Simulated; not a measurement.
# C2H7Al (SMILES C[CH2][AlH2]) at BLYP/6-311+G(d,p)

Aim: the vertical ionisation energy of C2H7Al at BLYP/6-311+G**, from 2 runs. 

The calculation is run with an electronic-structure code.

21 further runs of the same task are left out: 21 set aside as unsound or not needed. Runs told in other sessions of the task aren't counted.

**1. The structure to begin with**

C2H7Al: 10 atoms, total charge 0, spin state singlet. As SMILES, `C[CH2][AlH2]`. Geometry: relaxed at PBE0-D4/def2-TZVP.

Bond lengths: C1–C2 1.528 Å, C2–Al3 1.958 Å, C1–H4 1.094 Å, C1–H5 1.093 Å, C1–H6 1.093 Å, C2–H7 1.099 Å, C2–H8 1.099 Å, Al3–H9 1.592 Å, Al3–H10 1.592 Å. Some angles: C1–C2–Al3 116.9°, C1–C2–H7 110.4°, C1–C2–H8 110.4°, Al3–C2–H7 107.2°, Al3–C2–H8 107.3°, C2–C1–H4 112.2°, C2–C1–H5 111.7°, C2–C1–H6 111.7°, C2–Al3–H9 119.8°, C2–Al3–H10 121.0°.

**2. The energy at BLYP/6-311+G(d,p)**

The input, run.yaml:

```yaml
crystal:
  periodic: [false, false, false]
  atoms:
    - {symbol: C, position_ang: [-0.939200, 0.315000, -0.881100]}
    - {symbol: C, position_ang: [-0.218500, -0.592500, 0.114200]}
    - {symbol: Al, position_ang: [1.379400, 0.134900, 0.981700]}
    - {symbol: H, position_ang: [-1.818700, -0.166800, -1.319100]}
    - {symbol: H, position_ang: [-0.285500, 0.607100, -1.707400]}
    - {symbol: H, position_ang: [-1.279400, 1.241200, -0.410000]}
    - {symbol: H, position_ang: [0.075900, -1.534200, -0.370400]}
    - {symbol: H, position_ang: [-0.905800, -0.910100, 0.910700]}
    - {symbol: H, position_ang: [2.176600, -0.747600, 2.039500]}
    - {symbol: H, position_ang: [1.898300, 1.601800, 0.644700]}
basis:
  gaussian: {orbitals: 6-311+G_st__st_-spherical.json}
hamiltonian: {xc: {name: BLYP}}
accuracy: high
output: {orbitals: {seedname: orbitals}}
```

The basis set 6-311+G** is read from a file made from the Basis Set Exchange's data (not shown).

Run with:

```console
$ dft run run.yaml --threads 1 --pin off --max-ram 2610MiB --events-out events.jsonl --progress --plain --runs-dir runs
```

Log:

```text
Warning: RAYON_NUM_THREADS=1 ignored (pool sized by the plan → 1); use --threads N
Functional definition: BLYP
  name "BLYP"
  parameter beta = 0.0042
  parameter a = 0.04918
  parameter b = 0.132
  parameter c = 0.2533
  parameter d = 0.349
  exchange = b88_x(beta = beta)
  correlation = lyp_c(a = a, b = b, c = c, d = d)
2258 factors; integrals over basis functions are off by at most 4.2e-9 eV
mean field evaluation 1: about -8767.7051 eV, gradient 8.1e1 eV
mean field evaluation 2: about -8677.4779 eV, gradient 1.6e2 eV
mean field evaluation 4: about -8783.7877 eV, gradient 5.9e0 eV
mean field evaluation 8: about -8783.9153 eV, gradient 1.7e-1 eV
mean field evaluation 16: about -8783.9153 eV, gradient 8.3e-6 eV
mean field -8783.91532306 eV, -322.8029341706 hartree, gradient 2.6e-8 eV, S^2 0.000000; 0 other end points of the search recorded, 0 dependent functions left out
reference -8783.91538710 eV, -322.8029365242 hartree; 16, 16 occupied and 100, 100 virtual orbitals, 2258 factors
Total energy: -8783.91538710 eV, -322.8029365242 hartree
```

It took 10 s on 1 thread of Arm Neoverse V1, shared host; peak memory 0.32 GiB.

**3. The doublet cation at the same level**

The input, job.yaml:

```yaml
crystal:
  periodic: [false, false, false]
  atoms:
    - {symbol: C, position_ang: [-0.939200, 0.315000, -0.881100]}
    - {symbol: C, position_ang: [-0.218500, -0.592500, 0.114200]}
    - {symbol: Al, position_ang: [1.379400, 0.134900, 0.981700]}
    - {symbol: H, position_ang: [-1.818700, -0.166800, -1.319100]}
    - {symbol: H, position_ang: [-0.285500, 0.607100, -1.707400]}
    - {symbol: H, position_ang: [-1.279400, 1.241200, -0.410000]}
    - {symbol: H, position_ang: [0.075900, -1.534200, -0.370400]}
    - {symbol: H, position_ang: [-0.905800, -0.910100, 0.910700]}
    - {symbol: H, position_ang: [2.176600, -0.747600, 2.039500]}
    - {symbol: H, position_ang: [1.898300, 1.601800, 0.644700]}
basis:
  gaussian:
    orbitals: 6-311+G_st__st_-spherical.json
magnetization:
  spin_polarized: true
  initial_magnetization: 1
hamiltonian:
  xc: {name: BLYP}
output:
  orbitals: {seedname: orbitals}
total_charge: 1
accuracy: high
```

The basis set 6-311+G** is read from a file made from the Basis Set Exchange's data (not shown).

Run with:

```console
$ dft run job.yaml --threads 1 --pin off --max-ram 2610MiB --events-out events.jsonl --progress --plain --runs-dir runs
```

Log (excerpt; [...] marks lines left out):

```text
Warning: RAYON_NUM_THREADS=1 ignored (pool sized by the plan → 1); use --threads N
[... 9 set-up lines as earlier in the session ...]
2258 factors; integrals over basis functions are off by at most 4.2e-9 eV
mean field evaluation 1: about -8745.2445 eV, gradient 7.6e1 eV
mean field evaluation 2: about -8529.1820 eV, gradient 1.5e2 eV
mean field evaluation 4: about -8771.0451 eV, gradient 1.9e1 eV
mean field evaluation 8: about -8774.5167 eV, gradient 2.5e0 eV
mean field evaluation 16: about -8774.5660 eV, gradient 2.8e-3 eV
mean field evaluation 32: about -8773.7310 eV, gradient 7.1e0 eV
mean field -8774.56601165 eV, -322.4593533135 hartree, gradient 5.7e-8 eV, S^2 0.752681; 4 other end points of the search recorded, 0 dependent functions left out
reference -8774.56608342 eV, -322.4593559514 hartree; 16, 15 occupied and 100, 101 virtual orbitals, 2258 factors
Total energy: -8774.56608342 eV, -322.4593559514 hartree
```

Run time: 18 s. Hardware: 1 thread of Arm Neoverse V1, shared host; peak memory 0.39 GiB.

**4. Outcome**

Level: BLYP/6-311+G**.

| quantity | value |
| --- | --- |
| singlet C2H7Al: total energy | -322.80294 Eh |
| singlet C2H7Al: HOMO energy | -6.22 eV |
| singlet C2H7Al: LUMO energy | -2.02 eV |
| singlet C2H7Al: HOMO–LUMO gap | 4.20 eV |
| doublet cation: total energy | -322.45936 Eh |
| doublet cation: HOMO energy (highest over α and β) | -12.55 eV |
| doublet cation: LUMO energy (lowest over α and β) | -12.45 eV |
| doublet cation: ⟨S²⟩ | 0.753 |
| vertical ionisation energy (to the doublet cation) | 9.349 eV |

**Reading.** Removing an electron at fixed nuclei costs 9.35 eV (216 kcal/mol). The negative HOMO energy of the first species, 6.22 eV, lies 3.13 eV below that difference.
